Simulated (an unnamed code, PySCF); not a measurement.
Energy landscape of H₂Si, triplet (an excited state: the ground state is a singlet): symmetric bend, bond length relaxed. Scanned: H-Si-H angle. Other coordinates (Si-H bond length) were minimised at PBE0/def2-TZVP.

Methods: MP2 on UHF/cc-pVTZ, 5 core orbitals frozen (PySCF); UKS-PBE/cc-pVTZ = unrestricted PBE/cc-pVTZ (unnamed code); UHF/3-21G = PySCF with unrestricted Hartree-Fock/3-21G; CCSD(T) on UHF/cc-pVTZ, 5 core orbitals frozen (PySCF).

Energies relative to the lowest point of each profile (at 116°, not listed), in mEh:

```json
[
 {"a / °": "180", "MP2": "41.9", "UKS-PBE/cc-pVTZ": "31.5", "UHF/3-21G": "35.0"},
 {"a / °": "172", "MP2": "38.3", "UKS-PBE/cc-pVTZ": "29.5", "UHF/3-21G": "33.0"},
 {"a / °": "164", "MP2": "30.3", "UKS-PBE/cc-pVTZ": "24.4", "UHF/3-21G": "27.5"},
 {"a / °": "156", "MP2": "21.7", "UKS-PBE/cc-pVTZ": "17.9", "UHF/3-21G": "20.5"},
 {"a / °": "148", "MP2": "14.0", "UKS-PBE/cc-pVTZ": "11.6", "UHF/3-21G": "13.4"},
 {"a / °": "140", "MP2": "7.6", "UKS-PBE/cc-pVTZ": "6.3", "UHF/3-21G": "7.4"},
 {"a / °": "132", "MP2": "3.1", "UKS-PBE/cc-pVTZ": "2.4", "UHF/3-21G": "2.9"},
 {"a / °": "124", "MP2": "0.5", "UKS-PBE/cc-pVTZ": "0.3", "UHF/3-21G": "0.4"},
 {"a / °": "100", "MP2": "6.4", "UKS-PBE/cc-pVTZ": "6.0", "UHF/3-21G": "6.8"},
 {"a / °": "92", "MP2": "13.7", "UKS-PBE/cc-pVTZ": "12.8", "UHF/3-21G": "14.5"},
 {"a / °": "76", "MP2": "37.8", "UKS-PBE/cc-pVTZ": "35.1", "UHF/3-21G": "40.6"},
 {"a / °": "68", "MP2": "55.1", "UKS-PBE/cc-pVTZ": "51.3", "UHF/3-21G": "59.6"}
]
```

### Question
What does CCSD(T) give at the same points?

### Answer
180: 38.3; 172: 35.3; 164: 28.4; 156: 20.5; 148: 13.2; 140: 7.2; 132: 2.9; 124: 0.4; 100: 6.2; 92: 13.2; 76: 36.5; 68: 53.2 (mEh).

The scan ran from 180.0 to 60.0; beyond the range shown the relaxed Si-H bond length jumps, from 1.52 Å at 68° to 1.62 Å at 60°.
